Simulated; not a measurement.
The input, for the program:

```yaml
crystal:
  periodic: [false, false, false]
  atoms:
    - {symbol: B, position_ang: [0.000000, 0.000000, 0.000000]}
    - {symbol: Cl, position_ang: [0.000000, 0.000000, 5.492000]}
basis:
  gaussian: {orbitals: cc-pVDZ, fitting: {mean_field: def2-universal-jkfit}}
total_charge: 1
magnetization: {spin_polarized: false, initial_magnetization: 1}
correlation: {active_space: {window: {electrons: 3, orbitals: 2}, states: [{multiplicity: 2, weights: [1, 1]}]}}
output: {forces: true}
```

```sh
$ dft run in.yaml --threads 1 --pin off --events-out ev --progress --plain --max-ram 2393MiB
```

Task: Roughly how long does this take on 1 thread of AMD EPYC 7R43, shared host, and how much host memory?

Result: 0.48 s wall and 0.15 GiB.

```
203 factors; integrals over basis functions are off by at most 4.7e-2 eV
mean field evaluation 1: about -13141.8290 eV, gradient 3.6e1 eV
mean field evaluation 2: about -12911.5816 eV, gradient 1.2e2 eV
mean field evaluation 4: about -13162.1781 eV, gradient 3.4e0 eV
mean field evaluation 8: about -13162.2230 eV, gradient 1.8e-3 eV
mean field evaluation 16: about -13162.1609 eV, gradient 1.5e-1 eV
mean field evaluation 32: about -13162.2190 eV, gradient 2.7e-1 eV
mean field evaluation 64: about -13162.1614 eV, gradient 6.0e-4 eV
mean field -13162.22300024 eV, -483.7027735837 hartree, gradient 1.0e-6 eV, S^2 0.750000; 8 other end points of the search recorded, 0 dependent functions left out
reference -13162.22300024 eV, -483.7027735837 hartree; 11, 10 occupied and 21, 22 virtual orbitals, 203 factors
state -13162.21513858 eV, -483.7024846729 hartree
state -13162.21513858 eV, -483.7024846729 hartree
the calculation of the forces begins
Total energy: -13162.21513858 eV, -483.7024846729 hartree
Atom 0 at     0.000000     0.000000     0.000000 Å, force    -0.000000    -0.000000     0.019611 eV/Å
Atom 1 at     0.000000     0.000000     5.492000 Å, force     0.000000     0.000000    -0.019611 eV/Å
Dipole moment:     0.000000    -0.000000    -4.214001 e Å
```

Natural occupations, averaged over the states: 1.5000 1.5000.

Forces (eV/Å):
```
B    0.000  0.000  0.020
Cl   0.000  0.000 -0.020
```
